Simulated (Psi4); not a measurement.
# One shape, several levels: C2H3O (SMILES [CH2]C=O)

We compute a comparison of 3 runs (UHF/STO-3G, UHF-3c/MINIX, USCS-MP2/aug-cc-pVDZ) of C2H3O. 

The results are computed with Psi4 1.11.

5 further runs of the same task are left out: 1 that didn't finish, 4 set aside as unsound or not needed.

### 1 The structure to begin with

C2H3O has 6 atoms, charge 0, and is taken as a doublet. As SMILES, `[CH2]C=O`. The shape is that of a PBE0-D4/def2-TZVP optimisation.

Bond lengths: C1–C2 1.420 Å, C2–O3 1.226 Å, C1–H4 1.083 Å, C1–H5 1.083 Å, C2–H6 1.106 Å. Angles: C1–C2–O3 123.0°, C1–C2–H6 116.8°, O3–C2–H6 120.2°, C2–C1–H4 119.2°, C2–C1–H5 121.2°, H4–C1–H5 119.6°.

### 2 Energy and forces at UHF/STO-3G (run 1)

input.dat

```
memory 1600 MB

molecule mol {
  0 2
  C
  C 1 1.420244
  O 2 1.226257 1 123.029
  H 1 1.083457 2 119.22229 3 0.00638
  H 1 1.083402 4 119.62554 2 -179.99155
  H 2 1.106215 3 120.19056 1 -179.99925
  symmetry c1
}

set basis STO-3G
set reference uhf
set puream true
set e_convergence 1e-09
set d_convergence 1e-08
set scf_type pk
set maxiter 200

e, wfn = gradient("hf", return_wfn=True)
```

Launch:

```
psi4 input.dat output.dat -n 1
```

output.dat:

```text
[...]
  Running in c1 symmetry.
[...]
  Nuclear repulsion =   63.819197854670485
[...]
  Multiplicity = 2
[...]
  Nalpha       = 12
  Nbeta        = 11
[...]
    Number of basis functions: 18
[...]
   @UHF iter   1:  -150.15439515074868   -1.97390e+00   2.34462e-02 DIIS/ADIIS
[...]
   @UHF iter  16:  -150.33387055310817   -3.69482e-13   5.17580e-09 DIIS
[...]
   @S^2 Observed:                1.052073139E+00
[...]
    Orbital Energies [Eh]
    ---------------------
    Alpha Occupied:
       1A    -20.313616     2A    -11.096363     3A    -11.044151
       4A     -1.373783     5A     -0.973048     6A     -0.731430
       7A     -0.629476     8A     -0.568994     9A     -0.552161
      10A     -0.515061    11A     -0.371994    12A     -0.368414
    Alpha Virtual:
      13A      0.344536    14A      0.637309    15A      0.641193
      16A      0.733437    17A      0.857686    18A      0.993377
    Beta Occupied:
[...]
  @UHF Final Energy:  -150.33387055310817
   => Energetics <=
    Nuclear Repulsion Energy =             63.8191978546704846
    One-Electron Energy =                -331.9746592418725299
    Two-Electron Energy =                 117.8215908340938682
    Total Energy =                       -150.3338705531081700
  UHF NO Occupations:
  HONO-2 :   10  A 1.9964244
  HONO-1 :   11  A 1.8454044
[...]
 Multipole Moments:
 ------------------------------------------------------------------------------------
     Multipole            Electronic (a.u.)      Nuclear  (a.u.)        Total (a.u.)
 ------------------------------------------------------------------------------------
 L = 1.  Multiply by 2.5417464519 to convert [e a0] to [Debye]
 Dipole X            :          0.0000915           -0.0001119           -0.0000204
 Dipole Y            :         -1.4924888            1.9165629            0.4240742
 Dipole Z            :          2.1474764           -2.5712045           -0.4237281
 Magnitude           :                                                    0.5994868
[...]
  -Total Gradient:
     Atom            X                  Y                   Z
    ------   -----------------  -----------------  -----------------
       1        0.000005207042    -0.001213411354     0.012783534515
       2       -0.000002071923    -0.113663045929     0.054554774210
       3        0.000000793276     0.110242911878    -0.073400345752
       4       -0.000002529537    -0.002503190253     0.002355496635
       5       -0.000000992960     0.002814600668     0.000466683109
       6       -0.000000405898     0.004322134989     0.003239857281
[...]
```

It took 2.6 s on 1 thread of AMD EPYC 7R43 (Zen 3), shared host; peak memory 0.17 GiB.

### 3 The charge distribution at UHF-3c/MINIX (ddPCM cyclohexane) (run 2)

c2h3o.json

```json
{
  "schema_name": "qcschema_input",
  "schema_version": 1,
  "molecule": {
    "schema_name": "qcschema_molecule",
    "schema_version": 2,
    "symbols": ["C", "C", "O", "H", "H", "H"],
    "geometry": [-0.91292669, 0.4333142, -0.91103696, 0.93087909, -0.43463701, 0.83544792, 0.49454133, -2.05828969, 2.4301878, -2.79906234, -0.36093769, -0.85056573, -0.46449468, 1.87177373, -2.29715108, 2.83062076, 0.42802297, 0.70600168],
    "molecular_charge": 0,
    "molecular_multiplicity": 2,
    "fix_symmetry": "c1"
  },
  "driver": "energy",
  "model": {
    "method": "hf-3c",
    "basis": "(auto)"
  },
  "keywords": {
    "reference": "uks",
    "scf_type": "pk",
    "print": 2,
    "ddx": true,
    "ddx_model": "pcm",
    "ddx_solvent": "cyclohexane",
    "ddx_radii_set": "bondi",
    "scf_properties": ["MULTIPOLE(3)", "MAYER_INDICES", "DIPOLE"]
  }
}
```

Launch:

```
psi4 --qcschema c2h3o.json -n 1 --memory 1600MB
```

stdout:

```text
[...]
  Running in c1 symmetry.
[...]
  Nuclear repulsion =   63.819195286581454
[...]
  Multiplicity = 2
[...]
  Nalpha       = 12
  Nbeta        = 11
[...]
      Number of basis functions:        18
[...]
   @UKS iter   1:  -151.14412097109260   -1.56699e+00   2.23453e-02 DIIS/ADIIS
[...]
   @UKS iter  11:  -151.30375026026636   -1.98392e-09   7.52795e-07 DIIS
[...]
   @S^2 Observed:                9.887132837E-01
[...]
    Orbital Energies [Eh]
    ---------------------
    Alpha Occupied:
       1A    -20.394837     2A    -11.266424     3A    -11.185568
       4A     -1.439633     5A     -1.032108     6A     -0.786694
       7A     -0.687601     8A     -0.628609     9A     -0.623411
      10A     -0.566718    11A     -0.445763    12A     -0.425277
    Alpha Virtual:
      13A      0.244215    14A      0.616564    15A      0.628036
      16A      0.686834    17A      0.806452    18A      0.955651
    Beta Occupied:
[...]
  @UKS Final Energy:  -151.30375026026636
   => Energetics <=
    Nuclear Repulsion Energy =             63.8191952865814542
    One-Electron Energy =                -331.9747674639514798
    Two-Electron Energy =                 116.9107598738809202
    DD Solvation Energy =                 -0.0017920399533578
    Total Energy =                       -151.3037502602663551
  UHF NO Occupations:
  HONO-2 :   10  A 1.9974778
[...]
 Multipole Moments:
 ------------------------------------------------------------------------------------
     Multipole            Electronic (a.u.)      Nuclear  (a.u.)        Total (a.u.)
 ------------------------------------------------------------------------------------
 L = 1.  Multiply by 2.5417464519 to convert [e a0] to [Debye]
 Dipole X            :          0.4922523           -0.4799883            0.0122640
 Dipole Y            :         -1.3956298            2.0303630            0.6347333
 Dipole Z            :          1.7439086           -2.4354755           -0.6915669
 Magnitude           :                                                    0.9387766
[...]
```

The result, in JSON:

```text
{
 "driver": "energy",
 "model": {
  "method": "hf-3c",
  "basis": "(auto)"
 },
 "success": true,
 "return_result": -151.30375026026636,
 "properties": {
  "calcinfo_nbasis": 18,
  "calcinfo_nmo": 18,
  "calcinfo_nalpha": 12,
  "calcinfo_nbeta": 11,
  "calcinfo_natom": 6,
  "nuclear_repulsion_energy": 63.819195286581454,
  "return_energy": -151.30375026026636,
  "scf_one_electron_energy": -331.9747674639515,
  "scf_two_electron_energy": 116.91075987388092,
  "scf_dispersion_correction_energy": -0.05714591682391448,
  "scf_dipole_moment": [0.012263961639040866, 0.6347332890576736, -0.6915669004362726],
  "scf_total_energy": -151.30375026026636,
  "scf_iterations": 11
 }
}
```

It took 6.3 s on 1 thread of AMD EPYC 7R43 (Zen 3), shared host; peak memory 0.2 GiB.

### 4 The energy at USCS-MP2/aug-cc-pVDZ (density fitting) (run 3)

c2h3o.dat

```
memory 1600 MB

molecule geom {
  0 2
  C     -0.483100     0.229300    -0.482100
  C      0.492600    -0.230000     0.442100
  O      0.261700    -1.089200     1.286000
  H     -1.481200    -0.191000    -0.450100
  H     -0.245800     0.990500    -1.215600
  H      1.497900     0.226500     0.373600
  units angstrom
}

set reference uhf
set scf_type df
set freeze_core true
set mp2_type df
set guess sad
set e_convergence 0.0001
set maxiter 50

e_tot = energy('scs-mp2/aug-cc-pVDZ')
```

Launch:

```
psi4 -n 1 c2h3o.dat c2h3o.out
```

c2h3o.out:

```text
[...]
  Running in c1 symmetry.
[...]
  Nuclear repulsion =   63.819195237611453
[...]
  Multiplicity = 2
[...]
  Nalpha       = 12
  Nbeta        = 11
[...]
    Number of basis functions: 96
[...]
   @DF-UHF iter   1:  -152.22479383963747   -8.76263e-01   4.12151e-03 DIIS/ADIIS
[...]
   @DF-UHF iter  16:  -152.32267630316787   -1.59162e-12   4.25378e-09 DIIS
[...]
   @S^2 Observed:                9.112931670E-01
[...]
    Orbital Energies [Eh]
    ---------------------
    Alpha Occupied:
       1A    -20.601509     2A    -11.316972     3A    -11.277334
       4A     -1.432867     5A     -1.040696     6A     -0.800544
       7A     -0.696560     8A     -0.652909     9A     -0.622826
      10A     -0.585502    11A     -0.462024    12A     -0.420149
    Alpha Virtual:
      13A      0.034374    14A      0.047069    15A      0.055610
      16A      0.101217    17A      0.108681    18A      0.113258
      19A      0.121943    20A      0.149949    21A      0.162927
      22A      0.178645    23A      0.194545    24A      0.208953
      25A      0.233083    26A      0.261202    27A      0.270759
[...]
  @DF-UHF Final Energy:  -152.32267630316787
   => Energetics <=
    Nuclear Repulsion Energy =             63.8191952376114529
    One-Electron Energy =                -333.2528924386587050
    Two-Electron Energy =                 117.1110208978793992
    Total Energy =                       -152.3226763031678672
  UHF NO Occupations:
  HONO-2 :   10  A 1.9972356
  HONO-1 :   11  A 1.9221261
[...]
 Multipole Moments:
 ------------------------------------------------------------------------------------
     Multipole            Electronic (a.u.)      Nuclear  (a.u.)        Total (a.u.)
 ------------------------------------------------------------------------------------
 L = 1.  Multiply by 2.5417464519 to convert [e a0] to [Debye]
 Dipole X            :          0.4640598           -0.4799883           -0.0159285
 Dipole Y            :         -1.2800200            2.0303630            0.7503431
 Dipole Z            :          1.6049023           -2.4354755           -0.8305732
 Magnitude           :                                                    1.1194285
[...]
	SCS-MP2 Total Energy (a.u.)        :  -152.74064538793161
	SOS-MP2 Total Energy (a.u.)        :  -152.70454842874577
	SCSN-MP2 Total Energy (a.u.)       :  -152.51326824766915
[...]
	SOS-PI-MP2 Total Energy (a.u.)     :  -152.76819378300874
[...]
	MP2 Total Energy (a.u.)            :  -152.74919395204032
[...]
```

Wall time 9.3 s (1 thread of AMD EPYC 7R43 (Zen 3), shared host); peak memory 0.55 GiB.

### 5 All runs side by side

```csv
run,level,task,SCF convergence threshold,energy (Eh),dipole moment (D),HOMO energy (eV),LUMO energy (eV),wall time
1,UHF/STO-3G,gradient,1e-09,-150.333871,1.52,-9.16,7.07,2.6 s
2,UHF-3c/MINIX (ddPCM cyclohexane),properties,–,-151.303750,2.39,-11.38,3.96,6.3 s
3,USCS-MP2/aug-cc-pVDZ (density fitting),energy,0.0001,-152.740645,–,-11.43,0.94,9.3 s
```

### 6 What came out

| quantity | value |
| --- | --- |
| run 3: total energy | -152.74065 Eh |
| run 3: HOMO energy (Hartree–Fock orbitals) (highest over α and β) | -11.43 eV |
| run 3: LUMO energy (Hartree–Fock orbitals) (lowest over α and β) | 0.94 eV |
| run 3: correlation energy (3 core orbitals frozen) | -418.0 mEh |
| run 3: ⟨S²⟩ of the reference determinant | 0.911 |

In words: In runs 1, 2 the basis is minimal, so the values are rough. Spin contamination of the reference: run 1 ⟨S²⟩ = 1.05, run 2 ⟨S²⟩ = 0.99, run 3 ⟨S²⟩ = 0.91. All runs together took 18 s, the longest 9.3 s.
